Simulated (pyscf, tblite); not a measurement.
**Routes from HO–AlH₂ + ethylene (H₂C=CH₂)**

Candidate steps break at most two bonds and form at most two. Each was searched with GFN2-xTB (tblite) first. Structures and frequencies: ωB97X-D3(BJ)/def2-SVP in PySCF. Energies: ωB97M-D3(BJ)/def2-TZVP, eV, from the separated reactants, singlet surface; ΔG‡ with ideal gas, 1 atm, RRHO with modes under 100 cm⁻¹ raised to 100, one conformer, R ln 2 for chiral ones without a mode under 150 cm⁻¹.

```tsv
products	type	ΔE‡	ΔE	ΔG‡ 298 K	ΔG‡ 900 K	ν‡ (cm⁻¹)
H₃C–CH₂–AlH–OH	addition across a multiple bond or ene-type step	0.28	-1.42	0.80	1.77	782i
H₂C=CH–AlH–OH + H₂	four-centre exchange	1.39	+0.11	1.76	2.61	1341i
```

Row 1: On the reactant side the descent ends in a bound adduct, 0.50 eV under the separated species and 0.66 eV under the saddle at ωB97X-D3(BJ)/def2-TZVP. Row 2: On the reactant side the descent ends in a bound adduct (not fully relaxed), 0.50 eV under the separated species and 1.81 eV under the saddle at ωB97X-D3(BJ)/def2-TZVP. 

Candidates for which no direct saddle was found, with how the search ended (this doesn't prove that none exists):
- HO–Al + H₃C–CH₃: saddle search did not converge
- HO–CH₂–AlH₂ + CH₂: search ended on a saddle between other species

Plain bond fissions and candidates not yet searched are not listed, and one of them may be faster. Each barrier is that of the saddle found; lower ones may exist.
